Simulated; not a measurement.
The input, for the program:

```yaml
crystal:
  periodic: [false, false, false]
  atoms:
    - {symbol: Ge, position_ang: [0.000000, 0.000000, 0.000000]}
    - {symbol: O, position_ang: [0.000000, 0.000000, 1.850446]}
basis:
  gaussian: {orbitals: def2-mTZVP}
magnetization: {spin_polarized: true, initial_magnetization: 0}
hamiltonian: {pseudopotentials: {relativity: none}}
correlation: {method: bccd_t, electrons: outside_noble_gas}
accuracy: high
output: {forces: true}
```

```sh
$ dft run in.yaml --threads 1 --pin off --events-out ev --progress --plain --max-ram 2393MiB
```

The program prints:

```
960 factors; integrals over basis functions are off by at most 4.6e-9 eV
mean field evaluation 1: about -58502.3949 eV, gradient 4.0e1 eV
mean field evaluation 2: about -58502.3983 eV, gradient 4.0e1 eV
mean field evaluation 4: about -58509.7375 eV, gradient 4.0e0 eV
mean field evaluation 8: about -58509.8762 eV, gradient 2.4e-1 eV
mean field evaluation 16: about -58509.8776 eV, gradient 4.5e-3 eV
mean field evaluation 32: about -58510.1157 eV, gradient 8.5e-1 eV
mean field evaluation 64: about -58472.7699 eV, gradient 8.9e1 eV
mean field evaluation 96: about -58505.2312 eV, gradient 6.3e-3 eV
mean field evaluation 128: about -58503.4328 eV, gradient 5.6e0 eV
mean field evaluation 160: about -58510.3763 eV, gradient 3.3e0 eV
...
cycle  27  -7.86864429 eV  change   -1.2e-6 eV  update   2.1e-7
cycle  28  -7.86864326 eV  change    1.0e-6 eV  update   2.7e-7
cycle  29  -7.86864388 eV  change   -6.2e-7 eV  update   2.1e-7
cycle  30  -7.86864379 eV  change    9.4e-8 eV  update   1.2e-7
cycle  31  -7.86864379 eV  change   -2.3e-9 eV  update   4.6e-8
cycle  32  -7.86864380 eV  change   -1.5e-8 eV  update   1.8e-8
cycle  33  -7.86864379 eV  change    1.5e-8 eV  update   6.1e-9
cycle  34  -7.86864379 eV  change   -1.7e-9 eV  update   2.8e-9
cycle  35  -7.86864379 eV  change   -2.7e-9 eV  update   1.4e-9
cycle  36  -7.86864379 eV  change   6.0e-10 eV  update  7.6e-10
perturbative correction -0.78349711 eV, -0.0287929879 hartree
the calculation of the forces begins
Total energy: -58519.10081579 eV, -2150.5372893092 hartree
Atom 0 at     0.000000     0.000000     0.000000 Å, force    -0.000000    -0.000000     5.043746 eV/Å
Atom 1 at     0.000000     0.000000     1.850446 Å, force     0.000000     0.000000    -5.043746 eV/Å
Dipole moment:    -0.000000     0.000000    -0.773568 e Å
```

Forces (eV/Å):
```
Ge   0.000  0.000  5.044
O    0.000  0.000 -5.044
```

Ran on 1 thread of Arm Neoverse V1, shared host: 46 s wall, 0.39 GiB peak host memory.
